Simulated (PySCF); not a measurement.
# CHF3O: core ionisation energies

Compound: CHF3O.
Geometry (GFN2-xTB, Å), atoms numbered from 1 in this order:
```
atom  x, y, z in Å
O1     0.978   -0.370   -0.281
C2    -0.280   -0.027   -0.079
F3    -0.711   -0.318    1.163
F4    -0.496    1.293   -0.224
F5    -1.070   -0.655   -0.930
H6     1.582    0.079    0.328
```

Computed, not measured: PySCF, delta-SCF UKS SCAN, pcX-2 on the ionised atom, pcseg-1 elsewhere, spin-free X2C. These are vertical core ionisation energies against the vacuum level, from separate self-consistent calculations with and without the core hole.

Problem. What binding energy does each computed site have?

Solution. 
```csv
atom(s),bonded to,level,binding energy (eV),count
O1,C and H,O 1s,541.52,1
C2,3 F and O,C 1s,300.39,1
F3/F4/F5,C,F 1s,694.35,3
```

Problem. Which effective nuclear charge Zeff reproduces each element's mean 1s value in the hydrogen-like formula E = 13.606 eV × Zeff²?

Solution. C (Z = 6): mean 300.4 eV, Zeff = 4.70, Z − Zeff = 1.30; O (Z = 8): mean 541.5 eV, Zeff = 6.31, Z − Zeff = 1.69; F (Z = 9): mean 694.3 eV, Zeff = 7.14, Z − Zeff = 1.86. Means run over the listed sites, weighted by atom count.

Problem. Which photon wavelength matches the F 1s of F3/F4/F5 threshold?

Solution. λ = hc/E = 12398.42 eV Å / 694.35 eV = 17.856 Å.

Topologically equivalent atoms share the value of their first member; where this conformer doesn't relate them by symmetry, their own values could differ. Isolated species at its GFN2-xTB geometry, gas phase.

Cost: the PySCF run behind this (6 atoms in its input) took 7.6 s (wall time) on one thread (processor not recorded).
